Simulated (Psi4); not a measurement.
# UPBE0/6-31+G(d,p) (spherical functions, sweep point 5) run of AlF2 (SMILES [F][Al][F])

What is the vertical electron affinity of AlF2 at UPBE0/6-31+G** (spherical functions, sweep point 5)? 

Program for the calculation: Psi4 1.11.

## 1. The structure to begin with

AlF2 has 3 atoms, charge 0, and is taken as a doublet. SMILES: `[F][Al][F]`. Geometry: relaxed at PBE0-D4/def2-TZVP.

Bond lengths: F1–Al2 1.647 Å, Al2–F3 1.647 Å. Angles: F1–Al2–F3 119.7°.

## 2. A single-point energy at UPBE0/6-31+G(d,p) (spherical functions, sweep point 5)

The input, job.dat:

```
memory 1.6 GB

molecule geom {
  0 2
  F      0.533000    -1.361200     0.136400
  Al     0.388700     0.275400     0.245200
  F     -0.932500     1.021000    -0.394800
  units angstrom
  symmetry c1
}

set {
  basis 6-31+G**
  reference uks
  puream true
  scf_type pk
  dft_radial_points 99
  dft_spherical_points 590
  maxiter 150
}

result = energy("pbe0")
print_variables()
```

Run with:

```
$ psi4 -n 1 job.dat job.out
```

job.out:

```text
[...]
  Running in c1 symmetry.
[...]
  Nuclear repulsion =   90.260752901983039
[...]
  Multiplicity = 2
[...]
  Nalpha       = 16
  Nbeta        = 15
[...]
    Number of basis functions: 58
[...]
   @UKS iter   1:  -441.74685697327777   -5.48513e-01   1.17044e-02 ADIIS/DIIS
[...]
   @UKS iter   7:  -441.91069696306926   -1.01443e-07   8.72779e-07 DIIS
[...]
   @S^2 Observed:                7.509607294E-01
[...]
    Orbital Energies [Eh]
    ---------------------
    Alpha Occupied:
       1A    -56.227940     2A    -24.770849     3A    -24.770815
       4A     -4.249789     5A     -2.781182     6A     -2.778707
       7A     -2.776768     8A     -1.201672     9A     -1.193926
      10A     -0.514523    11A     -0.478633    12A     -0.451325
      13A     -0.448197    14A     -0.434419    15A     -0.428068
      16A     -0.262976
    Alpha Virtual:
      17A     -0.057765    18A      0.009357    19A      0.012666
      20A      0.024532    21A      0.056306    22A      0.087676
      23A      0.089968    24A      0.231050    25A      0.236805
[...]
  @UKS Final Energy:  -441.91069696306926
   => Energetics <=
    Nuclear Repulsion Energy =             90.2607529019830395
    One-Electron Energy =                -795.9794274551543367
    Two-Electron Energy =                 293.5837667299275040
    DFT Exchange-Correlation Energy =     -29.7757891398255303
    Empirical Dispersion Energy =           0.0000000000000000
    VV10 Nonlocal Energy =                  0.0000000000000000
    Total Energy =                       -441.9106969630692561
[...]
 Multipole Moments:
 ------------------------------------------------------------------------------------
     Multipole            Electronic (a.u.)      Nuclear  (a.u.)        Total (a.u.)
 ------------------------------------------------------------------------------------
 L = 1.  Multiply by 2.5417464519 to convert [e a0] to [Debye]
 Dipole X            :          0.4755937            0.1678201            0.6434139
 Dipole Y            :          0.3059299            0.1079606            0.4138906
 Dipole Z            :         -0.0000000           -0.0000000           -0.0000000
 Magnitude           :                                                    0.7650404
[...]
```

It took 13 s on 1 thread of Intel Xeon Platinum 8175M at 2.50GHz (Skylake/Cascade Lake), shared host; peak memory 0.48 GiB.

## 3. The singlet anion at the same level

The input, alf2.in:

```
memory 1.6 GB

molecule mol {
  -1 1
  F      0.533000    -1.361200     0.136400
  Al     0.388700     0.275400     0.245200
  F     -0.932500     1.021000    -0.394800
  symmetry c1
}

set {
  basis                6-31+G**
  reference            rks
  puream               true
  scf_type             pk
  dft_radial_points    99
  dft_spherical_points 590
}

energy("pbe0")
```

Run with:

```
$ psi4 alf2.in alf2.out -n 1
```

alf2.out:

```text
[...]
  Running in c1 symmetry.
[...]
  Nuclear repulsion =   90.260752901983039
[...]
  Multiplicity = 1
[...]
  Nalpha       = 16
  Nbeta        = 16
[...]
    Number of basis functions: 58
[...]
   @RKS iter   1:  -441.75647824478506   -5.58134e-01   1.25623e-02 ADIIS/DIIS
[...]
   @RKS iter   7:  -441.96976126812950   -1.22414e-08   4.09456e-07 DIIS
[...]
    Orbital Energies [Eh]
    ---------------------
    Doubly Occupied:
       1A    -55.950362     2A    -24.552142     3A    -24.552123
       4A     -3.973867     5A     -2.504405     6A     -2.503117
       7A     -2.501310     8A     -0.984221     9A     -0.976874
      10A     -0.295031    11A     -0.261738    12A     -0.237040
      13A     -0.235663    14A     -0.222865    15A     -0.216103
      16A      0.007074
[...]
  @RKS Final Energy:  -441.96976126812950
   => Energetics <=
    Nuclear Repulsion Energy =             90.2607529019830395
    One-Electron Energy =                -803.2786163738867344
    Two-Electron Energy =                 300.9709450463593043
    DFT Exchange-Correlation Energy =     -29.9228428425851760
    Empirical Dispersion Energy =           0.0000000000000000
    VV10 Nonlocal Energy =                  0.0000000000000000
    Total Energy =                       -441.9697612681295027
[...]
 Multipole Moments:
 ------------------------------------------------------------------------------------
     Multipole            Electronic (a.u.)      Nuclear  (a.u.)        Total (a.u.)
 ------------------------------------------------------------------------------------
 L = 1.  Multiply by 2.5417464519 to convert [e a0] to [Debye]
 Dipole X            :         -1.1782293            0.1678201           -1.0104091
 Dipole Y            :         -0.7579629            0.1079606           -0.6500023
 Dipole Z            :         -0.0000000           -0.0000000           -0.0000000
 Magnitude           :                                                    1.2014281
[...]
```

Run time: 8.7 s. Hardware: 1 thread of Intel Xeon Platinum 8175M at 2.50GHz (Skylake/Cascade Lake), shared host; peak memory 0.48 GiB.

## 4. Results

At UPBE0/6-31+G** (spherical functions, sweep point 5):

| quantity | value |
| --- | --- |
| doublet AlF2: total energy | -441.91070 Eh |
| doublet AlF2: dipole moment | 1.94 D |
| doublet AlF2: HOMO energy (highest over α and β) | -7.16 eV |
| doublet AlF2: LUMO energy (lowest over α and β) | -3.45 eV |
| doublet AlF2: ⟨S²⟩ | 0.751 |
| singlet anion: total energy | -441.96976 Eh |
| singlet anion: HOMO energy | 0.19 eV |
| singlet anion: LUMO energy | 3.69 eV |
| singlet anion: HOMO–LUMO gap (to an unbound level, set by the basis) | 3.50 eV |
| vertical electron affinity (to the singlet anion) | 1.607 eV |

In words: At fixed nuclei the extra electron is bound by 1.61 eV (37 kcal/mol). The HOMO (singlet anion) lies at positive energy, 0.19 eV; only total energies tell whether the electron is bound.
